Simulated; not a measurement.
Rock-salt SrSe, treated with HSE06+SOC (PAW).

Excerpt of the program's output:

```
WARN output.stress: scf.exx.energy_threshold = 1e-6 eV is looser than the 2e-8 eV advised for a stress under a hybrid functional (1e-8 eV for each atom of the …
Crystal: 2 atoms, lattice volume = 60.568 Å³
Basis set: ecut = 460 eV, 1363 PW (Γ), exchange–correlation on 64×64×64 points (8 copies of the dense FFT grid, shifted against one another)
Bands: 34, of which v1, the nominal top of the filled ones, is band 26 counted from 1 (25 counted from 0)
Symmetry: 48 space group operations + 48 with time reversal
k-points: 16 of 216
Initial density: superposition of atomic densities (chi_scale 0.1, normalization cell, long waves kept (reshape's long-wave potential 0.00 eV rms))
Crystal: 2 atoms, lattice volume = 60.568 Å³
Initial density: handed on by an earlier stage of this run
Crystal: 2 atoms, lattice volume = 60.568 Å³
SCF 3 converged in 8 iterations: F = -9020.111687 eV  dr2 = 5.54e-12
Free energy (F): -9020.111687 eV
Internal energy: -9020.111687 eV  (E = F + TS)
E sigma→0 (E₀):  -9020.111687 eV
Fermi energy:    7.694534 eV
--- Forces (eV/Å), atoms counted from 1 ---
  atom   1  Sr    -0.00000000     0.00000000    -0.00000000
  atom   2  Se    -0.00000000    -0.00000000    -0.00000000
--- Stress (GPa, compression-positive) ---
        0.805561      -0.000000      -0.000000
        0.000000       0.805561      -0.000000
       -0.000000      -0.000000       0.805561
  P = ⅓ Tr σ = 0.8056 GPa (8.056 kbar)
```

Q: Write an input file that produces this run.

A: Several could match; the one computed here: 
Input:
```yaml
crystal:
  lattice:
    - [0.0, 3.117, 3.117]
    - [3.117, 0.0, 3.117]
    - [3.117, 3.117, 0.0]
  atoms:
    - { symbol: Sr, position: [0.0, 0.0, 0.0] }
    - { symbol: Se, position: [0.5, 0.5, 0.5] }
basis:
  ecutwfc: 460
  ecutrho_ratio: 4
  xc_grid: 2
kpoints:
  mp_grid: { grid: [6, 6, 6] }
hamiltonian:
  xc: hse06
  dispersion: none
  pseudopotentials: { kind: paw }
scf:
  occupations: { method: fermi_dirac, width: 0.01 }
  convergence: { dr2_threshold: 0.0000000002 }
output:
  forces: true
  stress: true
  eigenvalues: true
magnetization:
  noncollinear: true
  spin_orbit: true
```

The PAW data were made under PBE.

Note: cell and atoms aren't relaxed at this level (pressure 0.8 GPa).
